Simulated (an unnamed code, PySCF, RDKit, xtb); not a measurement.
# Which structure has the formula CH3BLi?, part 2 of 3

Only the formula CH3BLi is given (odd number of electrons). Aim: find the structure of lowest free energy at 298.15 K, then its properties.

xtb, the unnamed code and PySCF; isolated molecules.

**6. The relaxed candidates**

```
label     spin  r2SCAN-D4/def2-SVP (kcal/mol)  PBE0-D3(BJ)/def2-SVP, relaxed (kcal/mol)                                 note
 c812  doublet                            0.0                                       0.0  rearranged to [H]1[Li]2[BH][CH]12 ‡
 c977  doublet                            3.2                                       3.5  rearranged to [H]1[Li]2[CH][BH]12 ‡
```

‡ marks the bonded skeleton alone, with all bonds drawn single: no Lewis structure was assigned that passes a check against the bond lengths.

c812: Bond lengths: C1–B2 1.447 Å, C1–Li3 1.972 Å, B2–Li3 2.037 Å, C1–H4 1.109 Å, C1–H5 1.099 Å, B2–H6 1.202 Å. Angles: C1–B2–Li3 66.4°, B2–C1–Li3 71.3°, C1–Li3–B2 42.3°, C1–B2–H6 137.8°, Li3–B2–H6 155.7°, B2–C1–H4 133.4°, B2–C1–H5 119.0°, Li3–C1–H4 62.1°, Li3–C1–H5 169.7°, H4–C1–H5 107.6°.

c977: Bond lengths: C1–B2 1.435 Å, C1–Li3 1.943 Å, B2–Li3 2.052 Å, B2–H4 1.216 Å, C1–H5 1.088 Å, B2–H6 1.247 Å. Angles: C1–B2–Li3 65.0°, B2–C1–Li3 73.1°, C1–Li3–B2 42.0°, C1–B2–H4 122.9°, C1–B2–H6 122.8°, Li3–B2–H4 172.2°, Li3–B2–H6 57.8°, B2–C1–H5 149.9°, Li3–C1–H5 137.0°, H4–B2–H6 114.3°.

**7. Harmonic analysis of the finalists**

The lowest few in one piece go on as finalists. Harmonic vibrations at PBE0-D3(BJ)/def2-SVP test each finalist and give the zero-point energy and the thermal terms. The first, c812:

input.yaml

```yaml
basis:
  gaussian: {orbitals: def2-SVP}
crystal:
  periodic: [false, false, false]
  atoms:
    - {symbol: C, position_ang: [0.004604, 0.344128, 0.597343]}
    - {symbol: B, position_ang: [-0.013005, 0.038038, -0.816410]}
    - {symbol: Li, position_ang: [-1.344361, -1.056194, 0.270462]}
    - {symbol: H, position_ang: [-0.564972, -0.040193, 1.468251]}
    - {symbol: H, position_ang: [0.702006, 1.108484, 0.967580]}
    - {symbol: H, position_ang: [0.555825, 0.396308, -1.812807]}
magnetization: {spin_polarized: true, initial_magnetization: 1}
hamiltonian: {xc: {name: PBE0}, dispersion: d3bj}
scf: {lower_state_search: off}
phonons: {}
```

On the command line:

```bash
dft run input.yaml --threads 1 --pin off --max-ram 2610MiB --events-out events.jsonl --progress --plain --runs-dir runs
```

Output, cut to the lines that bear on the results:

```text
Warning: RAYON_NUM_THREADS=1 ignored (pool sized by the plan → 1); use --threads N
Functional definition: PBE0
  name "PBE0"
[...]
637 factors; integrals over basis functions are off by at most 2.8e-4 eV
[...]
mean field -1960.39617415 eV, -72.0432305958 hartree, gradient 3.8e-6 eV, S^2 0.757176; 0 other end points of the search recorded, 0 dependent functions left out
[...]
reference -1960.39622699 eV, -72.0432325376 hartree; 9, 8 occupied and 43, 44 virtual orbitals, 637 factors
[...]
WARN: phonons: modes at or below zero, which the zero-point energy, F, S and C_V leave out: 1, the lowest at -136.51 cm⁻¹. A minimum has none, and a first-order saddle one
[...]
Atom 3 at    -0.564972    -0.040193     1.468251 Å, force     0.000387     0.000276    -0.000726 eV/Å
Atom 4 at     0.702006     1.108484     0.967580 Å, force    -0.000522    -0.000654    -0.000431 eV/Å
Atom 5 at     0.555825     0.396308    -1.812807 Å, force    -0.000376    -0.000299     0.000550 eV/Å
Dipole moment:    -0.683284    -0.574505     0.494200 e Å
Vibrations: -136.51 498.99 590.78 643.17 694.92 761.00 924.20 1283.86 1505.96 2686.23 3010.84 3151.15 cm⁻¹, zero-point energy 0.976443 eV
Checks for a lower state left out: stability, starts, cluster_reference, orbital_swaps, neighbouring_geometries, increment
```

It took 48 s on 1 thread of Arm Neoverse V1, shared host.

**8. c812 is a saddle point: moving off it**

The lowest mode of c812 is imaginary, 137i cm⁻¹. The structure is pushed 0.25 Å along it and relaxed again.

job.py

```python
# CH3BLi
from pyscf import gto, dft
from pyscf.geomopt.geometric_solver import kernel as optimise

system = gto.M(
    atom='''
C      0.006922     0.346263     0.591938
B     -0.033979     0.065704    -0.824466
Li    -1.315686    -1.079181     0.281964
H     -0.736393     0.139089     1.429198
H      0.846533     0.964039     0.997645
H      0.643931     0.306728    -1.790488
''',
    basis='def2-svp',
    verbose=3,
    max_memory=1860,
    spin=1,
)

mf = dft.UKS(system)
mf.xc = 'pbe0'
mf = mf.density_fit(auxbasis='def2-universal-jkfit')
mf.conv_tol = 1e-10
mf.max_cycle = 100
mf.disp = 'd3bj'
mf.grids.level = 4
converged, mol_eq = optimise(mf, maxsteps=100, convergence_set='GAU_TIGHT')
print('converged:', converged)
print(mol_eq.tostring())

mf.reset(mol_eq)
system = mol_eq
mf.kernel()
if not mf.converged:
    mf = mf.newton().run(mf.mo_coeff, mf.mo_occ)
etot = mf.e_tot
print('Final energy', etot)
```

On the command line:

```bash
OMP_NUM_THREADS=1 python job.py
```

Output:

```text
#|     Arguments passed to driver run_optimizer():      |#
convergence_set           GAU_TIGHT
maxiter                   100
----------------------------------------------------------
Custom engine selected.
Bonds will be generated from interatomic distances less than 1.20 times sum of covalent radii
18 internal coordinates being used (instead of 18 Cartesians)
Internal coordinate system (atoms numbered from 1):
Distance 1-2
Distance 1-3
Distance 1-4
Distance 1-5
Distance 2-3
Distance 2-6
Distance 3-4
Angle 2-1-5
Angle 4-1-5
Angle 1-2-6
Angle 3-2-6
Angle 1-3-2
Angle 1-3-4
Angle 2-3-4
Angle 1-4-3
LinearAngleX 3-1-5
LinearAngleY 3-1-5
Out-of-Plane 1-2-3-4
Out-of-Plane 1-2-3-5
Out-of-Plane 1-2-4-5
Out-of-Plane 1-3-4-5
Out-of-Plane 2-1-3-6
Dihedral 3-1-2-6
Dihedral 4-1-2-3
Dihedral 4-1-2-6
Dihedral 5-1-2-3
Dihedral 5-1-2-6
Dihedral 2-1-3-4
Dihedral 4-1-3-2
Dihedral 2-1-4-3
Dihedral 5-1-4-3
Dihedral 1-2-3-4
Dihedral 6-2-3-1
Dihedral 6-2-3-4
Dihedral 2-3-4-1
Translation-X 1-6
Translation-Y 1-6
Translation-Z 1-6
Rotation-A 1-6
Rotation-B 1-6
Rotation-C 1-6
> ===== Optimization Info: ====
> Job type: Energy minimization
> Maximum number of optimization cycles: 100
> Initial / maximum trust radius (Angstrom): 0.100 / 0.300
> Convergence Criteria:
> Will converge when all 5 criteria are reached:
>  |Delta-E| < 1.00e-06
>  RMS-Grad  < 1.00e-05
>  Max-Grad  < 1.50e-05
>  RMS-Disp  < 4.00e-05
>  Max-Disp  < 6.00e-05
> === End Optimization Info ===

Geometry optimization cycle 1
Cartesian coordinates (Angstrom)
 Atom        New coordinates             dX        dY        dZ
   C   0.006922   0.346263   0.591938    0.000000  0.000000  0.000000
   B  -0.033979   0.065704  -0.824466    0.000000  0.000000  0.000000
  Li  -1.315686  -1.079181   0.281964    0.000000  0.000000  0.000000
   H  -0.736393   0.139089   1.429198    0.000000  0.000000 -0.000000
   H   0.846533   0.964039   0.997645    0.000000  0.000000  0.000000
   H   0.643931   0.306728  -1.790488    0.000000  0.000000  0.000000

WARN: Mole.unit (angstrom) is changed to Bohr

WARN: HOMO -0.195647316821702 >= LUMO -0.195647316821702

converged SCF energy = -72.0451130550377  <S^2> = 0.75696224  2S+1 = 2.0069502
--------------- DFUKS_Scanner gradients ---------------
         x                y                z
0 C     0.0009291406    -0.0041187278    -0.0161145725
1 B    -0.0012786322    -0.0005223302     0.0023122016
2 Li     0.0008568646     0.0013143880    -0.0000014742
3 H    -0.0114775517    -0.0042144007     0.0112644566
4 H     0.0100225000     0.0071698002     0.0029155022
5 H     0.0009480776     0.0003675931    -0.0003732237
----------------------------------------------
cycle 1: E = -72.045113055  dE = -72.0451  norm(grad) = 0.0269283
Step    0 : Gradient = 1.099e-02/1.666e-02 (rms/max) Energy = -72.0451130550
Hessian Eigenvalues: 2.43664e-02 2.60128e-02 4.80507e-02 ... 2.68252e-01 3.16185e-01 3.60910e-01

Geometry optimization cycle 2
Cartesian coordinates (Angstrom)
 Atom        New coordinates             dX        dY        dZ
   C   0.005020   0.345934   0.596058   -0.001902 -0.000329  0.004120
   B  -0.032217   0.067706  -0.823978    0.001762  0.002002  0.000488
  Li  -1.313697  -1.079048   0.284065    0.001989  0.000133  0.002101
   H  -0.716657   0.150187   1.418879    0.019736  0.011098 -0.010319
   H   0.826729   0.950608   1.000940   -0.019804 -0.013431  0.003295
   H   0.642124   0.307488  -1.790356   -0.001807  0.000760  0.000132
converged SCF energy = -72.0458488380108  <S^2> = 0.75692965  2S+1 = 2.0069177
--------------- DFUKS_Scanner gradients ---------------
         x                y                z
0 C     0.0007984032     0.0000189279    -0.0005979199
1 B    -0.0003639846    -0.0004410518    -0.0004679018
2 Li     0.0007438206     0.0010584929    -0.0000666417
3 H    -0.0006736839    -0.0003952027     0.0014651416
4 H    -0.0007857972    -0.0003360915    -0.0005213421
5 H     0.0002817845     0.0000912346     0.0001912054
----------------------------------------------
cycle 2: E = -72.045848838  dE = -0.000735783  norm(grad) = 0.00266506
Step    1 : Displace = 1.439e-02/2.482e-02 (rms/max) Trust = 1.000e-01 (=) Grad = 1.088e-03/1.660e-03 (rms/max) E (change) = -72.0458488380 (-7.358e-04) Quality = 1.048
Hessian Eigenvalues: 2.43311e-02 2.59770e-02 4.80385e-02 ... 2.46128e-01 3.37386e-01 3.62126e-01

[... 9 lines left out ...]
converged SCF energy = -72.0458663470071  <S^2> = 0.75692817  2S+1 = 2.0069162
[... 22 lines left out ...]
converged SCF energy = -72.0458825485498  <S^2> = 0.75690678  2S+1 = 2.0068949
[... 22 lines left out ...]
converged SCF energy = -72.0458960080151  <S^2> = 0.75686939  2S+1 = 2.0068576
[... 22 lines left out ...]
converged SCF energy = -72.0459087561388  <S^2> = 0.75682168  2S+1 = 2.0068101
[... 22 lines left out ...]
converged SCF energy = -72.0459291992167  <S^2> = 0.7567366  2S+1 = 2.0067253
[... 22 lines left out ...]
converged SCF energy = -72.0459733394272  <S^2> = 0.75653599  2S+1 = 2.0065253
[... 22 lines left out ...]
converged SCF energy = -72.0460271052957  <S^2> = 0.75578796  2S+1 = 2.0057796
[... 22 lines left out ...]
converged SCF energy = -72.0460825695707  <S^2> = 0.75617253  2S+1 = 2.006163
[... 22 lines left out ...]
converged SCF energy = -72.0461382404532  <S^2> = 0.75611478  2S+1 = 2.0061055
[... 22 lines left out ...]
converged SCF energy = -72.0461884272497  <S^2> = 0.75587298  2S+1 = 2.0058644
[... 22 lines left out ...]
converged SCF energy = -72.0462220689431  <S^2> = 0.75605225  2S+1 = 2.0060431
[... 22 lines left out ...]
converged SCF energy = -72.046228056731  <S^2> = 0.756006  2S+1 = 2.005997
[... 22 lines left out ...]
converged SCF energy = -72.0462334333002  <S^2> = 0.75593026  2S+1 = 2.0059215
[... 22 lines left out ...]
converged SCF energy = -72.0462353673303  <S^2> = 0.75591384  2S+1 = 2.0059051
[... 22 lines left out ...]
converged SCF energy = -72.046236636436  <S^2> = 0.75590461  2S+1 = 2.0058959
[... 22 lines left out ...]
converged SCF energy = -72.0462367606933  <S^2> = 0.75590128  2S+1 = 2.0058926
[... 22 lines left out ...]
converged SCF energy = -72.0462368307776  <S^2> = 0.75590006  2S+1 = 2.0058914
[... 22 lines left out ...]
converged SCF energy = -72.0462368493974  <S^2> = 0.75590003  2S+1 = 2.0058914
[... 13 lines left out ...]
Geometry optimization cycle 21
Cartesian coordinates (Angstrom)
 Atom        New coordinates             dX        dY        dZ
   C  -0.005614   0.381670   0.596455   -0.000049  0.000052  0.000227
   B  -0.071973   0.153430  -0.830557   -0.000015  0.000244  0.000195
  Li  -1.194106  -1.212365   0.318228    0.000085 -0.000113 -0.000104
   H  -0.846441   0.366320   1.319663   -0.000215 -0.000033  0.000036
   H   0.890612   0.807465   1.071150   -0.000058 -0.000064  0.000328
   H   0.630679   0.268869  -1.801444   -0.000011 -0.000252  0.000138
converged SCF energy = -72.046236864235  <S^2> = 0.75590063  2S+1 = 2.005892
--------------- DFUKS_Scanner gradients ---------------
         x                y                z
0 C    -0.0000179514    -0.0000003766    -0.0000072965
1 B    -0.0000080606    -0.0000153090     0.0000051412
2 Li     0.0000113264     0.0000114555    -0.0000054096
3 H     0.0000112810     0.0000033622    -0.0000050290
4 H     0.0000053072    -0.0000015931     0.0000088665
5 H    -0.0000006187     0.0000034000    -0.0000003685
----------------------------------------------
cycle 21: E = -72.0462368642  dE = -1.48376e-08  norm(grad) = 3.57132e-05
Step   20 : Displace = 1.980e-04/2.860e-04 (rms/max) Trust = 3.000e-01 (=) Grad = 1.458e-05/1.938e-05 (rms/max) E (change) = -72.0462368642 (-1.484e-08) Quality = 0.951
Hessian Eigenvalues: 1.32194e-03 7.19241e-03 1.45130e-02 ... 2.82385e-01 3.54973e-01 3.90921e-01

Geometry optimization cycle 22
Cartesian coordinates (Angstrom)
 Atom        New coordinates             dX        dY        dZ
   C  -0.005645   0.381655   0.596580   -0.000032 -0.000015  0.000124
   B  -0.071955   0.153507  -0.830452    0.000018  0.000077  0.000105
  Li  -1.194158  -1.212438   0.318234   -0.000052 -0.000073  0.000005
   H  -0.846542   0.366257   1.319720   -0.000101 -0.000064  0.000057
   H   0.890567   0.807454   1.071278   -0.000045 -0.000011  0.000128
   H   0.630724   0.268837  -1.801332    0.000044 -0.000032  0.000112
converged SCF energy = -72.0462368670029  <S^2> = 0.75590086  2S+1 = 2.0058922
--------------- DFUKS_Scanner gradients ---------------
         x                y                z
0 C    -0.0000057070     0.0000047726     0.0000016733
1 B    -0.0000033983    -0.0000040722     0.0000028032
2 Li     0.0000047284     0.0000046336    -0.0000031144
3 H     0.0000032165    -0.0000017106    -0.0000042862
4 H     0.0000030523    -0.0000015774     0.0000000650
5 H    -0.0000006013    -0.0000011026    -0.0000012359
----------------------------------------------
cycle 22: E = -72.046236867  dE = -2.76792e-09  norm(grad) = 1.39363e-05
Step   21 : Displace = 5.063e-05/8.173e-05 (rms/max) Trust = 3.000e-01 (=) Grad = 5.689e-06/7.625e-06 (rms/max) E (change) = -72.0462368670 (-2.768e-09) Quality = 0.838
Hessian Eigenvalues: 1.32238e-03 7.19863e-03 1.37028e-02 ... 2.77993e-01 3.54449e-01 3.85005e-01

Geometry optimization cycle 23
Cartesian coordinates (Angstrom)
 Atom        New coordinates             dX        dY        dZ
   C  -0.005682   0.381616   0.596677   -0.000036 -0.000039  0.000097
   B  -0.071940   0.153531  -0.830369    0.000015  0.000023  0.000083
  Li  -1.194218  -1.212496   0.318267   -0.000060 -0.000058  0.000033
   H  -0.846613   0.366204   1.319789   -0.000070 -0.000052  0.000069
   H   0.890512   0.807435   1.071385   -0.000055 -0.000019  0.000107
   H   0.630773   0.268867  -1.801223    0.000049  0.000030  0.000109
converged SCF energy = -72.0462368672572  <S^2> = 0.75590098  2S+1 = 2.0058923
--------------- DFUKS_Scanner gradients ---------------
         x                y                z
0 C     0.0000004423     0.0000052816     0.0000034686
1 B     0.0000010335     0.0000012640    -0.0000014805
2 Li    -0.0000000069    -0.0000003165    -0.0000005594
3 H    -0.0000016030    -0.0000025790    -0.0000010880
4 H     0.0000022356    -0.0000007374    -0.0000033802
5 H    -0.0000008068    -0.0000019668    -0.0000010549
----------------------------------------------
cycle 23: E = -72.0462368673  dE = -2.54275e-10  norm(grad) = 8.85422e-06
Step   22 : Displace = 2.592e-05/4.647e-05 (rms/max) Trust = 3.000e-01 (=) Grad = 3.615e-06/6.334e-06 (rms/max) E (change) = -72.0462368673 (-2.543e-10) Quality = 0.236
Hessian Eigenvalues: 1.32238e-03 7.19863e-03 1.37028e-02 ... 2.77993e-01 3.54449e-01 3.85005e-01
Converged! =D

converged: True
C          -0.00568176        0.38161631        0.59667711
B          -0.07194048        0.15353064       -0.83036903
Li         -1.19421810       -1.21249596        0.31826687
H          -0.84661288        0.36620439        1.31978910
H           0.89051222        0.80743496        1.07138453
H           0.63077287        0.26886698       -1.80122290

WARN: HOMO -0.186049161434487 >= LUMO -0.186049161434487

converged SCF energy = -72.0462368672389  <S^2> = 0.75590081  2S+1 = 2.0058921
Final energy -72.04623686723893
```

**9. Thermal terms of the finalists**

At 298.15 K and 1 atm, ideal gas, rigid rotor and harmonic oscillator:

```
label                 SMILES     spin  point group  lowest mode (cm⁻¹)  zero-point (kcal/mol)  G − E (kcal/mol)
 c812  [H]1[Li]2[BH][CH]12 ‡  doublet           C1                 201                   22.5               6.3
 c977  [H]1[Li]2[CH][BH]12 ‡  doublet           Cs                  78                   21.2               5.1
```

Chiral structures get −RT ln 2 for their mirror image.

‡ marks the bonded skeleton alone, with all bonds drawn single: no Lewis structure was assigned that passes a check against the bond lengths.

**10. Last filter: a higher level**

Single points at CCSD(T)/def2-TZVP on the refined geometries decide the order.

c812, CCSD(T)/def2-TZVP:

input.yaml

```yaml
crystal:
  periodic: [false, false, false]
  atoms:
    - {symbol: C, position_ang: [-0.005682, 0.381616, 0.596677]}
    - {symbol: B, position_ang: [-0.071940, 0.153531, -0.830369]}
    - {symbol: Li, position_ang: [-1.194218, -1.212496, 0.318267]}
    - {symbol: H, position_ang: [-0.846613, 0.366204, 1.319789]}
    - {symbol: H, position_ang: [0.890512, 0.807435, 1.071385]}
    - {symbol: H, position_ang: [0.630773, 0.268867, -1.801223]}
basis:
  gaussian: {orbitals: def2-TZVP}
magnetization: {spin_polarized: true, initial_magnetization: 1}
correlation: {method: ccsd_t, frozen_orbitals: {C: 1, H: 0, B: 1, Li: 0}}
scf: {omitted_lower_state_checks: [cluster_reference]}
```

On the command line:

```bash
dft run input.yaml --threads 1 --pin off --max-ram 2610MiB --events-out events.jsonl --progress --plain --runs-dir runs
```

Output, cut to the lines that bear on the results:

```text
Warning: RAYON_NUM_THREADS=1 ignored (pool sized by the plan → 1); use --threads N
Functional definition: HF
  name "HF"
[...]
692 factors; integrals over basis functions are off by at most 1.2e-3 eV
[...]
mean field -1951.03947175 eV, -71.6993781248 hartree, gradient 3.0e-6 eV, S^2 0.785133; 2 other end points of the search recorded, 0 dependent functions left out
2 core orbitals not correlated: weight in the atoms' cores, before any rotation towards them, 1.000 or more for the frozen orbitals, at most 0.000 for the correlated occupied ones
reference -1951.03947175 eV, -71.6993781248 hartree; 7, 6 occupied and 85, 86 virtual orbitals, 692 factors
second order -8.10412881 eV of doubles, -0.00000000 eV of singles
cycle   1  -8.62267453 eV  change   -5.2e-1 eV  update   6.8e-2
[...]
cycle  12  -8.92854592 eV  change    5.6e-6 eV  update   1.6e-5
perturbative correction -0.35202361 eV, -0.0129366292 hartree
Total energy: -1960.32004128 eV, -72.0404327644 hartree
Checks for a lower state left out: cluster_reference
```

Wall time 13 s (1 thread of Arm Neoverse V1, shared host); peak memory 0.59 GiB.

**11. c977 at CCSD(T)/def2-TZVP**

input.yaml

```yaml
crystal:
  periodic: [false, false, false]
  atoms:
    - symbol: C
      position_ang: [0.779171, 0.447128, 0.104792]
    - symbol: B
      position_ang: [-0.423584, 0.003244, 0.748682]
    - symbol: Li
      position_ang: [-0.002854, 1.998554, 0.974880]
    - symbol: H
      position_ang: [-0.806924, -1.149664, 0.707936]
    - symbol: H
      position_ang: [1.658834, 0.232033, -0.498124]
    - symbol: H
      position_ang: [-1.164149, 0.768245, 1.398052]
basis:
  gaussian: {orbitals: def2-TZVP}
correlation: {method: ccsd_t, frozen_orbitals: {C: 1, H: 0, B: 1, Li: 0}}
scf: {omitted_lower_state_checks: [cluster_reference]}
magnetization: {spin_polarized: true, initial_magnetization: 1}
```

On the command line:

```bash
dft run input.yaml --threads 1 --pin off --max-ram 2610MiB --events-out events.jsonl --progress --plain --runs-dir runs
```

Output, cut to the lines that bear on the results:

```text
Warning: RAYON_NUM_THREADS=1 ignored (pool sized by the plan → 1); use --threads N
[... 2 set-up lines as earlier in the session ...]
[...]
691 factors; integrals over basis functions are off by at most 1.0e-3 eV
[...]
mean field -1950.98850939 eV, -71.6975052926 hartree, gradient 2.1e-6 eV, S^2 0.831200; 4 other end points of the search recorded, 0 dependent functions left out
2 core orbitals not correlated: weight in the atoms' cores, before any rotation towards them, 1.000 or more for the frozen orbitals, at most 0.000 for the correlated occupied ones
reference -1950.98850939 eV, -71.6975052926 hartree; 7, 6 occupied and 85, 86 virtual orbitals, 691 factors
second order -7.85699622 eV of doubles, -0.00000000 eV of singles
cycle   1  -8.48869628 eV  change   -6.3e-1 eV  update   7.5e-2
[...]
cycle  12  -8.85167943 eV  change    1.7e-7 eV  update   7.5e-6
perturbative correction -0.34216651 eV, -0.0125743873 hartree
Total energy: -1960.18235533 eV, -72.0353728992 hartree
Checks for a lower state left out: cluster_reference
```

Run time: 14 s. Hardware: 1 thread of Arm Neoverse V1, shared host; peak memory 0.6 GiB.

**12. Free energies and the winner**

Energies in kcal/mol from c812; G adds the thermal terms to the CCSD(T)/def2-TZVP energy.

```
label                 SMILES     spin  PBE0-D3(BJ)/def2-SVP  HF/def2-TZVP  MP2/def2-TZVP  CCSD(T)/def2-TZVP    G  share at equilibrium     T1
 c812  [H]1[Li]2[BH][CH]12 ‡  doublet                   0.0           0.0            0.0                0.0  0.0                96.4 %  0.019
 c977  [H]1[Li]2[CH][BH]12 ‡  doublet                   3.8           1.2            6.9                3.2  1.9                 3.6 %  0.027
```

‡ marks the bonded skeleton alone, with all bonds drawn single: no Lewis structure was assigned that passes a check against the bond lengths.

Lowest found: c812, `[H]1[Li]2[BH][CH]12` ‡, a doublet of point group C1. Bond lengths: C1–B2 1.447 Å, C1–Li3 2.008 Å, B2–Li3 2.108 Å, C1–H4 1.109 Å, C1–H5 1.100 Å, B2–H6 1.204 Å. Angles: C1–B2–Li3 65.7°, B2–C1–Li3 73.2°, C1–Li3–B2 41.1°, C1–B2–H6 138.9°, Li3–B2–H6 144.3°, B2–C1–H4 127.3°, B2–C1–H5 121.6°, Li3–C1–H4 68.3°, Li3–C1–H5 148.2°, H4–C1–H5 110.0°.

```xyz
6

C    -0.0057    0.3816    0.5967
B    -0.0719    0.1535   -0.8304
Li   -1.1942   -1.2125    0.3183
H    -0.8466    0.3662    1.3198
H     0.8905    0.8074    1.0714
H     0.6308    0.2689   -1.8012
```

‡ marks the bonded skeleton alone, with all bonds drawn single: no Lewis structure was assigned that passes a check against the bond lengths.

(Continued in part 3 of 3.)
